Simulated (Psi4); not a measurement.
**[CHO3]− (bicarbonate): wB97X/aug-cc-pVDZ**

Aim: the energy change on altering one bond length of [CHO3]− (bicarbonate) at wB97X/aug-cc-pVDZ, from 2 runs. 

The results are computed with Psi4 1.11.

### 1 The system as given

[CHO3]−: 5 atoms, total charge -1, spin state singlet. As SMILES, `O=C([O-])O`. The coordinates come from a PBE0-D4/def2-TZVPD relaxation.

Bond lengths: O1–C2 1.247 Å, C2–O3 1.231 Å, C2–O4 1.429 Å, O4–H5 0.962 Å. Angles: O1–C2–O3 132.2°, O1–C2–O4 113.6°, O3–C2–O4 114.3°, C2–O4–H5 101.8°.

### 2 Energy and gradient at wB97X/aug-cc-pVDZ

File cho3.xyz:

```xyz
5
CHO3
O      0.160900    -1.120800    -0.668400
C      0.199300    -0.303100     0.271800
O      0.625100    -0.387700     1.423300
O     -0.358100     0.971500    -0.056000
H     -0.627200     0.840200    -0.970600
```

File cho3.py:

```python
import psi4

psi4.set_memory(1600000000)
psi4.set_num_threads(1)
psi4.set_output_file('cho3.out', False)

with open('cho3.xyz') as f:
    atoms = ''.join(f.readlines()[2:])
molecule = psi4.geometry('-1 1\n' + atoms + 'symmetry c1\nno_reorient\nno_com')

options = {'puream': True, 'e_convergence': 1e-09, 'd_convergence': 1e-08, 'scf_type': 'pk', 'dft_radial_points': 99, 'dft_spherical_points': 590}
psi4.set_options(options)

e_tot, wfn = psi4.gradient("wb97x/aug-cc-pVDZ", molecule=molecule, return_wfn=True)
print('gradient / Eh bohr^-1')
print(e_tot.np.round(6))
print(f'energy = {wfn.energy():.10f} Eh')
for k, v in sorted(psi4.core.scalar_variables().items()):
    print(f'{k:45s} {v:18.10f}')
```

Started as:

```
$ python cho3.py
```

cho3.out:

```text
Psi4 1.11 release

gradient() will perform analytic gradient computation.

   => Loading Basis Set <=

    Name: AUG-CC-PVDZ
    Role: ORBITAL
    Keyword: BASIS

         ---------------------------------------------------------
                                   SCF
                              RKS Reference
                        1 Threads,   1525 MiB Core
         ---------------------------------------------------------

  ==> Geometry <==

    Molecular point group: c1
    Full point group: C1

    Geometry (in Angstrom), charge = -1, multiplicity = 1:

       Center              X                  Y                   Z               Mass
    ------------   -----------------  -----------------  -----------------  -----------------
         O            0.160900000000    -1.120800000000    -0.668400000000    15.994914619570
         C            0.199300000000    -0.303100000000     0.271800000000    12.000000000000
         O            0.625100000000    -0.387700000000     1.423300000000    15.994914619570
         O           -0.358100000000     0.971500000000    -0.056000000000    15.994914619570
         H           -0.627200000000     0.840200000000    -0.970600000000     1.007825032230

  Running in c1 symmetry.

[... 76 lines left out ...]
    Weights Tolerance      =       1.00E-15
[... 55 lines left out ...]
   @RKS iter   1:  -264.13113708626634   -6.36797e-01   8.91424e-03 ADIIS/DIIS
[... 2 lines left out ...]
   @RKS iter   4:  -264.44047828275109   -1.04163e-03   2.77237e-04 ADIIS/DIIS
[... 2 lines left out ...]
   @RKS iter   7:  -264.44080499176982   -3.17672e-06   7.55755e-06 DIIS
[... 2 lines left out ...]
   @RKS iter  10:  -264.44080534574761   -4.33533e-09   1.04027e-07 DIIS
[... 2 lines left out ...]
  Energy and wave function converged.
[... 37 lines left out ...]
    Nuclear Repulsion Energy =            113.4955340107080701
[... 2 lines left out ...]
    DFT Exchange-Correlation Energy =     -22.6578664515678341
[... 2 lines left out ...]
    Total Energy =                       -264.4408053460133488
[... 16 lines left out ...]
 Dipole Z            :        -12.8995288           11.8134339           -1.0860949
[... 47 lines left out ...]
  ==> DFT Potential <==

   => LibXC <=

    Version 7.1.2

   => Composite Functional: WB97X <=

    wB97X Hyb-GGA Exchange-Correlation Functional

    Deriv               =              1
    GGA                 =           TRUE
    Meta                =          FALSE

    Exchange Hybrid     =           TRUE
    MP2 Hybrid          =          FALSE

   => Exchange-Correlation Functionals <=

    1.0000   wB97X range-separated functional

   => Exact (HF) Exchange <=

    0.8423            HF,LR [omega = 0.3000]
    0.1577               HF

   => LibXC Density Thresholds  <==

    XC_HYB_GGA_XC_WB97X:  1.00E-14

   => Molecular Quadrature <=

    Radial Scheme          =       TREUTLER
    Pruning Scheme         =           NONE
    Nuclear Scheme         =       TREUTLER

    Blocking Scheme        =         OCTREE
    BS radius alpha        =              1
    Pruning alpha          =              1
    Radial Points          =             99
    Spherical Points       =            590
    Total Points           =         283729
    Total Blocks           =           2107
    Max Points             =            256
    Max Functions          =            101
    Weights Tolerance      =       1.00E-15

  -Total Gradient:
     Atom            X                  Y                   Z
    ------   -----------------  -----------------  -----------------
       1        0.000156913588     0.007396317170     0.007956954828
       2        0.002818161858    -0.006320393102     0.001761252452
       3       -0.004189370751     0.001240313632    -0.010904094230
       4        0.000937330927    -0.001555673702     0.001144855113
       5        0.000288381712    -0.000773498454     0.000061071542

	total time  =          9 seconds =       0.15 minutes
```

The script printed:

```text
gradient / Eh bohr^-1
[[ 1.5700e-04  7.3960e-03  7.9570e-03]
 [ 2.8180e-03 -6.3200e-03  1.7610e-03]
 [-4.1890e-03  1.2400e-03 -1.0904e-02]
 [ 9.3700e-04 -1.5560e-03  1.1450e-03]
 [ 2.8800e-04 -7.7300e-04  6.1000e-05]]
energy = -264.4408053460 Eh
CURRENT ENERGY                                   -264.4408053460
CURRENT REFERENCE ENERGY                         -264.4408053460
DD SOLVATION ENERGY                                 0.0000000000
DFT FUNCTIONAL TOTAL ENERGY                      -264.4408053460
DFT TOTAL ENERGY                                 -264.4408053460
DFT VV10 ENERGY                                     0.0000000000
DFT XC ENERGY                                     -22.6578664516
GRID ELECTRONS ALPHA                               15.9999999745
GRID ELECTRONS BETA                                15.9999999745
GRID ELECTRONS TOTAL                               31.9999999490
NUCLEAR REPULSION ENERGY                          113.4955340107
ONE-ELECTRON ENERGY                              -595.5515672076
PCM POLARIZATION ENERGY                             0.0000000000
PE ENERGY                                           0.0000000000
SCF ITERATION ENERGY                             -264.4408053460
SCF ITERATIONS                                     12.0000000000
SCF TOTAL ENERGY                                 -264.4408053460
TWO-ELECTRON ENERGY                               240.2730943025
XC GRID RADIAL POINTS                              99.0000000000
XC GRID SPHERICAL POINTS                          590.0000000000
XC GRID TOTAL POINTS                           283729.0000000000
```

Run time: 26 s. Hardware: 1 thread of Intel Xeon 6975P-C (Granite Rapids), shared host; peak memory 0.79 GiB.

### 3 The distorted shape, same level

File run_ase.py:

```python
import numpy as np
from ase.calculators.psi4 import Psi4
from ase import Atoms

atoms = Atoms(['O', 'C', 'O', 'O', 'H'], positions=[
    [0.130181, -1.774939, -1.420536],
    [0.199300, -0.303100, 0.271800],
    [0.625100, -0.387700, 1.423300],
    [-0.358100, 0.971500, -0.056000],
    [-0.627200, 0.840200, -0.970600],
])
calc = Psi4(atoms=atoms, method='wb97x', basis='aug-cc-pVDZ', memory='1600MB', num_threads=1, charge=-1, multiplicity=1, label='psi4-calc')
calc.psi4.set_options({'puream': True, 'e_convergence': 1e-09, 'd_convergence': 1e-08, 'scf_type': 'pk', 'dft_radial_points': 99, 'dft_spherical_points': 590})
atoms.calc = calc

forces = atoms.get_forces()
print(f'energy: {atoms.get_potential_energy():.6f} eV')
print('forces / eV A^-1')
print(np.round(forces, 5))
```

Started as:

```
$ python run_ase.py
```

psi4-calc.dat:

```text
gradient() will perform analytic gradient computation.

   => Loading Basis Set <=

    Name: AUG-CC-PVDZ
    Role: ORBITAL
    Keyword: BASIS

         ---------------------------------------------------------
                                   SCF
                              RKS Reference
                        1 Threads,   1525 MiB Core
         ---------------------------------------------------------

  ==> Geometry <==

    Molecular point group: c1
    Full point group: C1

    Geometry (in Angstrom), charge = -1, multiplicity = 1:

       Center              X                  Y                   Z               Mass
    ------------   -----------------  -----------------  -----------------  -----------------
         O           -0.002824847611    -1.416820094531    -1.444012626334    15.994914619570
         C            0.066294152389     0.055018905469     0.248323373666    12.000000000000
         O            0.492094152389    -0.029581094531     1.399823373666    15.994914619570
         O           -0.491105847611     1.329618905469    -0.079476626334    15.994914619570
         H           -0.760205847611     1.198318905469    -0.994076626334     1.007825032230

  Running in c1 symmetry.

[... 129 lines left out ...]
                        Total Energy        Delta E     RMS |[F,P]|
[... 4 lines left out ...]
   @RKS iter   3:  -263.76622895118555   -5.68533e+00   9.29824e-03 DIIS/ADIIS
[... 3 lines left out ...]
   @RKS iter   7:  -264.23195281414235   -3.55388e-03   2.51222e-04 DIIS/ADIIS
[... 3 lines left out ...]
   @RKS iter  11:  -264.23278279313581   -2.47633e-06   2.56604e-06 DIIS
[... 3 lines left out ...]
   @RKS iter  15:  -264.23278294737264   -9.99677e-09   1.42303e-07 DIIS
[... 3 lines left out ...]
  Energy and wave function converged.
[... 38 lines left out ...]
    One-Electron Energy =                -558.4755143135364506
[... 3 lines left out ...]
    VV10 Nonlocal Energy =                  0.0000000000000000
[... 17 lines left out ...]
 Dipole Z            :          1.4330346           -0.9325107            0.5005239
[... 47 lines left out ...]
  ==> DFT Potential <==

   => LibXC <=

    Version 7.1.2

   => Composite Functional: WB97X <=

    wB97X Hyb-GGA Exchange-Correlation Functional

    Deriv               =              1
    GGA                 =           TRUE
    Meta                =          FALSE

    Exchange Hybrid     =           TRUE
    MP2 Hybrid          =          FALSE

   => Exchange-Correlation Functionals <=

    1.0000   wB97X range-separated functional

   => Exact (HF) Exchange <=

    0.8423            HF,LR [omega = 0.3000]
    0.1577               HF

   => LibXC Density Thresholds  <==

    XC_HYB_GGA_XC_WB97X:  1.00E-14

   => Molecular Quadrature <=

    Radial Scheme          =       TREUTLER
    Pruning Scheme         =           NONE
    Nuclear Scheme         =       TREUTLER

    Blocking Scheme        =         OCTREE
    BS radius alpha        =              1
    Pruning alpha          =              1
    Radial Points          =             99
    Spherical Points       =            590
    Total Points           =         284666
    Total Blocks           =           2094
    Max Points             =            256
    Max Functions          =            101
    Weights Tolerance      =       1.00E-15

  -Total Gradient:
     Atom            X                  Y                   Z
    ------   -----------------  -----------------  -----------------
       1       -0.000054070723    -0.055455495449    -0.056354205639
       2       -0.006246495849     0.008540439846    -0.009510434971
       3        0.015194052546     0.009828178668     0.054117822095
       4       -0.010598053135     0.036734908059     0.006430374524
       5        0.001717192641     0.000349804885     0.005351029470

	total time  =          9 seconds =       0.15 minutes
```

Standard output:

```text
energy: -7190.140257 eV
forces / eV A^-1
[[ 2.78000e-03  2.85164e+00  2.89785e+00]
 [ 3.21210e-01 -4.39170e-01  4.89050e-01]
 [-7.81310e-01 -5.05390e-01 -2.78285e+00]
 [ 5.44970e-01 -1.88898e+00 -3.30660e-01]
 [-8.83000e-02 -1.79900e-02 -2.75160e-01]]
```

Wall time 29 s (1 thread of Intel Xeon 6975P-C (Granite Rapids), shared host); peak memory 0.8 GiB.

### 4 Outcome

At wB97X/aug-cc-pVDZ:

| quantity | value |
| --- | --- |
| first shape: total energy | -264.44081 Eh |
| first shape: HOMO energy | -4.00 eV |
| first shape: LUMO energy | 4.56 eV |
| first shape: HOMO–LUMO gap | 8.56 eV |
| first shape: largest force on an atom | 0.604 eV/Å |
| distorted shape: total energy | -264.23278 Eh |
| distorted shape: HOMO energy | -3.87 eV |
| distorted shape: LUMO energy | 4.41 eV |
| distorted shape: HOMO–LUMO gap | 8.27 eV |
| distorted shape: largest force on an atom | 4.066 eV/Å |
| energy change with the O1–C2 bond stretched from 1.247 to 2.244 Å | 5.661 eV |

**Reading.** One bond (distorted shape) is far stretched, which a spin-restricted single reference describes badly; a broken-symmetry solution may lie lower. With the O1–C2 bond stretched from 1.247 to 2.244 Å the energy rises by 5.66 eV (546 kJ/mol). The first shape isn't relaxed at this level, so the change isn't measured from a minimum. A restricted reference can't describe the breaking bond well at this length. The largest force (first shape) is 0.60 eV/Å: the shape isn't a stationary point for this species at this level.
